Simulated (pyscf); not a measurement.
## Four-centre exchange: HS–CH₂–ZnH (SMILES S[CH2][ZnH]) + H₂ (SMILES [H][H]) → H₃C–SH (SMILES CS) + ZnH₂ (SMILES [ZnH2])

Gas phase, singlet surface, charge 0. Bonds broken: C1–Zn2, H3–H8. Bonds formed: C1–H3, Zn2–H8. PySCF, gas phase, ωB97X-D3(BJ)/def2-SVP geometries.

Transition state (Å):

```xyz
9

C      0.2618    -0.5071     0.4561
Zn    -0.1012     1.5390    -1.1882
H     -1.2244     0.5474    -0.6601
H     -0.4622    -1.2719     0.7360
H      1.0463    -0.7472    -0.2635
H      1.1815     1.9589    -1.9701
S      0.4094     0.7734     1.4994
H     -0.4642     2.0463     0.4908
H      1.6016     1.2916     1.1375
```

One imaginary mode, 862i cm⁻¹; descent along it reached the two sides named, in the forms told below.

| bond | change | reactant side (Å) | saddle | product side |
|---|---|---|---|---|
| C1–Zn2 | breaks | 1.962 | 2.6 | 3.5 |
| H3–H8 | breaks | 0.765 | 2.037 | 2.581 |
| C1–H3 | forms | 3.5 | 2.137 | 1.098 |
| Zn2–H8 | forms | 2.6 | 1.791 | 1.571 |

Electronic energies relative to the separated reactants (eV):

```csv
level,barrier,reaction energy,reverse barrier
ωB97X-D3(BJ)/def2-TZVP,2.98,-0.35,3.33
PBE/def2-TZVP,2.39,-0.37,2.75
r²SCAN/def2-TZVP,2.48,-0.36,2.84
B3LYP-D3(BJ)/def2-TZVP,2.72,-0.40,3.12
PBE0-D3(BJ)/def2-TZVP,2.64,-0.39,3.04
M06-2X/def2-TZVP,2.97,-0.33,3.30
ωB97M-D3(BJ)/def2-TZVP,2.91,-0.45,3.36
HF/def2-TZVP,3.98,-0.73,4.71
```

With ωB97M-D3(BJ)/def2-TZVP energies and thermal terms (ideal gas, 1 atm, RRHO with modes under 100 cm⁻¹ raised to 100, one conformer, R ln 2 for chiral ones without a mode under 150 cm⁻¹), in eV:

```json
[
 {"T (K)": "298", "ΔH‡": "2.87", "ΔG‡": "3.25", "ΔH": "-0.33", "ΔG": "-0.37"},
 {"T (K)": "600", "ΔH‡": "2.85", "ΔG‡": "3.65", "ΔH": "-0.39", "ΔG": "-0.39"},
 {"T (K)": "900", "ΔH‡": "2.85", "ΔG‡": "4.04", "ΔH": "-0.42", "ΔG": "-0.38"},
 {"T (K)": "1200", "ΔH‡": "2.87", "ΔG‡": "4.44", "ΔH": "-0.44", "ΔG": "-0.37"}
]
```

On the product side the descent ends in an adduct with a S–Zn contact (not fully relaxed), 0.39 eV under the separated species and 3.72 eV under the saddle at ωB97X-D3(BJ)/def2-TZVP. At the saddle there is also a short H–Zn contact that neither side keeps. HS–CH₂–ZnH lies 1.65 eV over its isomer H₃C–Zn–SH (electronic energy, ωB97M-D3(BJ)/def2-TZVP). One saddle was located; it need not be the lowest between these sides. Elements up to Kr have no core potential and no relativistic terms here.
